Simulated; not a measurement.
Program: an electronic-structure code. Geometries: PBE0-D4/def2-TZVP. ΔE: electronic, gas phase. CCSD(T)/CBS adds triple-zeta CCSD(T) − MP2 to the extrapolated MP2 energy (def2 sets, frozen cores). DFT in def2-TZVPP. Each species was taken in one conformer, which may not be the lowest.

Consider the formal exchange of groups at a C–C bond: `CCCO` + `CCCC(C)CC` → `CCC(C)CC(C)C` + `CCO`.

```tsv
species	BHLYP-D4 energy (Eh)
`CCCO`	-194.32284
`CCCC(C)CC`	-276.32849
`CCC(C)CC(C)C`	-315.63419
`CCO`	-155.01825
```

Work out ΔE.

ΔE = (-315.63419) + (-155.01825) − (-194.32284) − (-276.32849) = -0.00111 Eh = -0.03 eV. CCSD(T)/CBS gives -0.06 eV.

Largest T1 diagnostic among the species: 0.009.

Leaving LDA and LC-ωPBE aside and taking each functional with its dispersion term where it has one, the values, not all of them listed here, spread over 0.05 eV, from revPBE-D4 to B2PLYP. LDA lies −0.08 eV from PBE without D4. The D4 term adds −0.07 eV with B3LYP and −0.04 eV with PBE0; it sums over pairs of atoms, weighted by their polarisabilities, and B3LYP, whose exchange is more repulsive, gets the larger term. In def2-TZVPP, CCSD(T) changes the Hartree–Fock value by −0.12 eV (the triples alone add −0.02 eV) and MP2 changes it by −0.15 eV.

B3LYP here is the variant with VWN-RPA as its local correlation; programs differ in this.

Wall-clock times of runs on species here (9 to 26 atoms): revPBE-D4/def2-TZVPP single point (4 runs), 1.6 to 2.2 s each on 2 to 6 threads, plus one NVIDIA H100 GPU for 2 of the runs; PBE0-D4/def2-TZVP vibrational analysis (2 runs), 63 s to 2.4 min each on 2 threads. The processor wasn't recorded. Some GPUs were shared, so the times are rough. The program was a development build.
